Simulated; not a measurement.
Input for the program: R-PBE0/def2-TZVPPD on ClF (SMILES FCl) with ghost functions. Files ending in .json are basis or fitting sets from the Basis Set Exchange.

Input:
```yaml
crystal:
  periodic: [false, false, false]
  atoms:
    - {symbol: F, position_ang: [0.38844905, -0.50245877, 3.96601233]}
    - {symbol: Cl, position_ang: [0.08508484, -0.09257964, 2.37571159]}
basis:
  gaussian:
    orbitals: def2-TZVPPD.json
    ghost_atoms:
      - {symbol: O, position_ang: [-0.32912048, 0.46415497, 0.02710747]}
      - {symbol: H, position_ang: [-0.71488718, -0.33334068, -0.35451210]}
      - {symbol: H, position_ang: [0.54676287, 0.55023295, -0.36768104]}
hamiltonian:
  xc: {name: PBE0}
scf: {lower_state_search: off}
```

It printed:

```
WARN dft: RAYON_NUM_THREADS=2 ignored (pool sized by the plan → 2); use --threads N
Functional definition: PBE0
these checks for a lower state are left out or cut short: stability, starts, cluster_reference, orbital_swaps, neighbouring_geometries, increment
integrals: 0.06 GiB planned
817 factors; their error is unknown
mean field: 0.55 GiB planned
mean field evaluation 1: about -15231.4041 eV, gradient 2.2e1 eV
mean field evaluation 2: about -15229.7098 eV, gradient 4.0e1 eV
mean field evaluation 4: about -15232.0916 eV, gradient 9.6e-1 eV
mean field evaluation 8: about -15232.1354 eV, gradient 1.6e-1 eV
mean field -15232.13543122 eV, -559.7706523851 hartree, gradient 7.3e-6 eV, S^2 0.000000; 0 other end points of the search recorded, 0 dependent functions left out
reference -15232.13547177 eV, -559.7706538754 hartree; 13, 13 occupied and 152, 152 virtual orbitals, 817 factors
Total energy: -15232.13547177 eV, -559.7706538754 hartree
Checks for a lower state left out: stability, starts, cluster_reference, orbital_swaps, neighbouring_geometries, increment
```

The run converged.

Cost: about 1.4 core-seconds (a rough figure).
